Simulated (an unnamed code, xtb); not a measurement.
**C3HF2−: which of two structures lies lower**

Structure I is a singlet given by its coordinates and structure II is `FC1(F)[C-]=C1`, a singlet. Both are isolated ions in the gas phase, relaxed with PBE0-D3(BJ)/def2-SVPD.

I (Å):

```csv
atom,x (Å),y (Å),z (Å)
C,-0.2622,2.0115,-1.9923
C,0.4229,1.3117,-1.1052
C,1.3034,0.7281,-0.3294
F,-1.6379,2.1074,-1.6953
F,1.6500,-0.6243,-0.4508
H,1.8800,1.1641,0.4913
```

Close contacts (Å): C1–C2 1.32, C1–F4 1.41, C2–C3 1.31, C3–F5 1.40, C3–H6 1.09.

II (Å):

| atom | x (Å) | y (Å) | z (Å) |
| --- | --- | --- | --- |
| C | -0.2167 | 0.5666 | 1.0190 |
| C | 0.4697 | 1.4403 | 0.2300 |
| C | 0.3399 | 0.0187 | -0.1300 |
| F | -0.3989 | -0.4221 | -1.2452 |
| F | 1.4340 | -0.8683 | -0.1445 |
| H | -0.7991 | 0.4348 | 1.9353 |

**Question.** Estimate which is lower in electronic energy at CCSD(T)/def2-SVPD + ΔMP2/def2-TZVPPD, and by roughly how much.

**Answer.** The CCSD(T)/def2-SVPD + ΔMP2/def2-TZVPPD calculation puts structure II lower, by 4.0 kcal/mol.

Level by level:

```csv
level,geometry,E(II) − E(I) (kcal/mol),departure from the last row (kcal/mol),"job, with rough time for the two"
GFN2-xTB,GFN2-xTB,+7.0,+11.1,optimisation
HF/STO-3G,GFN2-xTB,−6.0,−1.9,"single point, 0.2 s"
r2SCAN-D4/def2-SVPD,GFN2-xTB,−6.0,−1.9,"single point, 3.2 s"
PBE0-D3(BJ)/def2-SVPD,PBE0-D3(BJ)/def2-SVPD,−7.4,−3.4,"optimisation, 29 s"
HF/def2-SVPD,PBE0-D3(BJ)/def2-SVPD,−7.3,−3.3,part of the CCSD(T) run
MP2/def2-SVPD,PBE0-D3(BJ)/def2-SVPD,−9.5,−5.5,part of the CCSD(T) run
CCSD(T)/def2-SVPD,PBE0-D3(BJ)/def2-SVPD,−5.1,−1.1,single point
CCSD(T)/def2-SVPD + ΔMP2/def2-TZVPPD,PBE0-D3(BJ)/def2-SVPD,−4.0,,"single point, 36 s"
```

GFN2-xTB puts the two in the other order. The largest departure from CCSD(T)/def2-SVPD + ΔMP2/def2-TZVPPD is that of GFN2-xTB, 11.1 kcal/mol. The last row adds to CCSD(T) the change of the MP2 difference between the two basis sets, here +1.1 kcal/mol.

With harmonic frequencies from PBE0-D3(BJ)/def2-SVPD (ideal gas, rigid rotor, one conformer each, 400 K, 1 atm): the zero-point term adds +0.5 kcal/mol; ΔH is −4.2 and ΔG −2.4 kcal/mol.

The correlated steps freeze 5 core orbitals. Mirror images aren't counted in ΔG. Codes used: unnamed code, xtb 6.7.1; the last row on 2 threads of Arm Neoverse V1 on a shared host.
